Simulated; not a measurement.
Input file for the program: R-BLYP/def2-TZVPPD on H2O (SMILES O). Files ending in .json are basis or fitting sets from the Basis Set Exchange.

Input:
```yaml
crystal:
  periodic: [false, false, false]
  atoms:
    - {symbol: O, position_ang: [-0.04880423, 0.63243907, -0.59994090]}
    - {symbol: H, position_ang: [-0.91007277, 0.30571641, -0.87872982]}
    - {symbol: H, position_ang: [-0.00101452, 0.43945104, 0.34582986]}
basis:
  gaussian:
    orbitals: def2-TZVPPD.json
hamiltonian:
  xc: {name: BLYP}
scf: {lower_state_search: off}
```

The head of its log:

```
WARN dft: RAYON_NUM_THREADS=1 ignored (pool sized by the plan → 1); use --threads N
Functional definition: BLYP
these checks for a lower state are left out or cut short: stability, starts, cluster_reference, orbital_swaps, neighbouring_geometries, increment
integrals: 0.01 GiB planned
302 factors; their error is unknown
mean field: 0.11 GiB planned
mean field evaluation 1: about -2074.1878 eV, gradient 6.3e1 eV
mean field evaluation 2: about -2037.6122 eV, gradient 1.4e2 eV
```

Problem. Give the final energy of this run.

Solution. -76.4525 hartree.
